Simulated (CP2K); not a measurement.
**GFN1-xTB run of CH4FSi (SMILES [CH2][SiH2]F)**

Aim: the vertical doublet–quartet gap of CH4FSi at GFN1-xTB, from 2 runs. 

The results are computed with CP2K 2026.2.

2 further runs of the same task are left out: 1 that didn't finish, 1 set aside as unsound or not needed.

## (1) The system as given

CH4FSi: 7 atoms, total charge 0, spin state doublet. SMILES: `[CH2][SiH2]F`. The coordinates come from a PBE0-D4/def2-TZVP relaxation. This is one conformer, not always the lowest.

Bond lengths: C1–Si2 1.828 Å, Si2–F3 1.601 Å, C1–H4 1.085 Å, C1–H5 1.086 Å, Si2–H6 1.486 Å, Si2–H7 1.486 Å. Angles: C1–Si2–F3 109.0°, C1–Si2–H6 111.6°, C1–Si2–H7 111.7°, F3–Si2–H6 107.8°, F3–Si2–H7 107.6°, Si2–C1–H4 122.6°, Si2–C1–H5 122.3°, H6–Si2–H7 109.0°, H4–C1–H5 115.1°.

## (2) A single-point energy at GFN1-xTB

gas.inp reads:

```
&GLOBAL
  PROJECT gas
  RUN_TYPE ENERGY
  PRINT_LEVEL MEDIUM
&END

&FORCE_EVAL
  METHOD Quickstep
  &DFT
    MULTIPLICITY 2
    UKS T
    ! Quickstep
    &QS
      METHOD XTB
      EPS_DEFAULT 1.0E-10
      &XTB
        GFN_TYPE 1
        CHECK_ATOMIC_CHARGES F
      &END
    &END
    ! no periodic images
    &POISSON
      PERIODIC NONE
      POISSON_SOLVER ANALYTIC
    &END
    ! SCF settings
    &SCF
      SCF_GUESS ATOMIC
      EPS_SCF 1.0E-06
      MAX_SCF 30
      &OT
        MINIMIZER DIIS
        PRECONDITIONER FULL_ALL
      &END
      &OUTER_SCF
        EPS_SCF 1.0E-06
        MAX_SCF 5
      &END
    &END
    &PRINT
      &MOMENTS
        PERIODIC F
        REFERENCE COM
        MAX_MOMENT 1
      &END
      &MO_CUBES
        NLUMO 5
        NHOMO -1
        WRITE_CUBE F
      &END
      &HIRSHFELD OFF
      &END
    &END
  &END
  ! atoms, cell and kinds
  &SUBSYS
    &CELL
      ABC 13.4 13.1 12.8
      PERIODIC NONE
    &END
    &COORD
      C     -0.871900     0.281100    -0.615800
      Si     0.588600    -0.157300     0.392500
      F      0.652600    -1.749500     0.550500
      H     -1.536000    -0.466000    -1.038500
      H     -1.136000     1.310700    -0.837900
      H      0.509900     0.430600     1.755300
      H      1.854000     0.282500    -0.251700
    &END
    &TOPOLOGY
      &CENTER_COORDINATES
      &END
    &END
  &END
&END
```

Launch:

```sh
OMP_NUM_THREADS=1 cp2k.psmp gas.inp > gas.out
```

The program printed:

```text
CP2K| version string:                                       CP2K version 2026.2
[...]
 GLOBAL| Method name                                                        CP2K
[...]
 GLOBAL| Run type                                                         ENERGY
[...]
                             - Atoms:                                          7
[...]
                             - Spherical basis functions:                     25
[...]
 Number of electrons:                                                         10
[...]
     1 OT DIIS     0.15E+00    0.0     0.03539444       -11.2351685725 -1.12E+01
[...]
    10 OT DIIS     0.15E+00    0.0     0.00000053       -11.2764754735 -5.86E-10
  *** SCF run converged in    10 steps ***
[...]
 TB_DIPOLE| Moment [Debye]         -0.53418763       1.49009875      -0.46889880
 TB_DIPOLE| Derivative [a.u.]       0.00000000       0.00000000       0.00000000
[...]
 ENERGY| Total FORCE_EVAL ( QS ) energy [hartree]            -11.276475473499525
[...]
```

Wall time 0.54 s (1 thread of Arm Neoverse V1, shared host).

## (3) The quartet

run.inp reads:

```
&GLOBAL
    PROJECT_NAME run
    RUN_TYPE ENERGY
    PRINT_LEVEL MEDIUM
&END GLOBAL
&FORCE_EVAL
    METHOD Quickstep
    &DFT
        CHARGE 0
        MULTIPLICITY 4
        UNRESTRICTED_KOHN_SHAM T
        ! Quickstep
        &QS
            METHOD XTB
            EPS_DEFAULT 1.0E-10
            &XTB
                GFN_TYPE 1
                CHECK_ATOMIC_CHARGES F
            &END XTB
        &END QS
        ! isolated system
        &POISSON
            PERIODIC NONE
            POISSON_SOLVER ANALYTIC
        &END POISSON
        ! SCF settings
        &SCF
            SCF_GUESS ATOMIC
            EPS_SCF 1.0E-06
            MAX_SCF 30
            &OT ON
                MINIMIZER DIIS
                PRECONDITIONER FULL_ALL
            &END OT
            &OUTER_SCF
                EPS_SCF 1.0E-06
                MAX_SCF 5
            &END OUTER_SCF
        &END SCF
        &PRINT
            &MOMENTS
                PERIODIC F
                REFERENCE COM
                MAX_MOMENT 1
            &END MOMENTS
            &MO_CUBES
                NLUMO 5
                NHOMO -1
                WRITE_CUBE F
            &END MO_CUBES
            &HIRSHFELD OFF
            &END HIRSHFELD
        &END PRINT
    &END DFT
    &SUBSYS
        ! vacuum box
        &CELL
            ABC [angstrom] 13.4 13.1 12.8
            PERIODIC NONE
        &END CELL
        &COORD
            C     -0.871900     0.281100    -0.615800
            Si     0.588600    -0.157300     0.392500
            F      0.652600    -1.749500     0.550500
            H     -1.536000    -0.466000    -1.038500
            H     -1.136000     1.310700    -0.837900
            H      0.509900     0.430600     1.755300
            H      1.854000     0.282500    -0.251700
        &END COORD
        &TOPOLOGY
            &CENTER_COORDINATES
            &END CENTER_COORDINATES
        &END TOPOLOGY
    &END SUBSYS
&END FORCE_EVAL
```

Launch:

```sh
OMP_NUM_THREADS=1 cp2k.psmp run.inp > run.out
```

The program printed:

```text
CP2K| version string:                                       CP2K version 2026.2
[...]
 GLOBAL| Method name                                                        CP2K
[...]
 GLOBAL| Run type                                                         ENERGY
[...]
                             - Atoms:                                          7
[...]
                             - Spherical basis functions:                     25
[...]
 Number of electrons:                                                         11
[...]
     1 OT DIIS     0.15E+00    0.0     0.03545849       -10.9223725897 -1.09E+01
[...]
    16 OT DIIS     0.15E+00    0.0     0.00000065       -10.9781649755 -4.03E-10
  *** SCF run converged in    16 steps ***
[...]
 TB_DIPOLE| Moment [Debye]         -0.91788068       1.77787194      -0.74518155
 TB_DIPOLE| Derivative [a.u.]       0.00000000       0.00000000       0.00000000
[...]
 ENERGY| Total FORCE_EVAL ( QS ) energy [hartree]            -10.978164975499736
[...]
```

It took 0.6 s on 1 thread of Arm Neoverse V1, shared host.

## (4) Outcome

At GFN1-xTB:

| quantity | value |
| --- | --- |
| doublet: total energy | -11.27648 Eh |
| doublet: dipole moment (from atomic charges alone) | 1.65 D |
| doublet: HOMO energy (highest over α and β) | -10.56 eV |
| doublet: dispersion energy | -3.95 kJ/mol |
| quartet: total energy | -10.97816 Eh |
| quartet: dipole moment (from atomic charges alone) | 2.14 D |
| quartet: HOMO energy (highest over α and β) | -4.34 eV |
| quartet: dispersion energy | -3.95 kJ/mol |
| vertical energy of the quartet above the doublet | 8.117 eV |

What this shows: The method runs without spin polarisation, so open shells lack the exchange term that lowers high spin: such gaps come out too high and can have the wrong sign. At this shape the quartet lies 8.12 eV (783 kJ/mol) above the doublet. The dipole (doublet) comes from point charges on the atoms alone, without atomic dipoles, so it is partial. The dipole (quartet) comes from point charges on the atoms alone, without atomic dipoles, so it is partial.
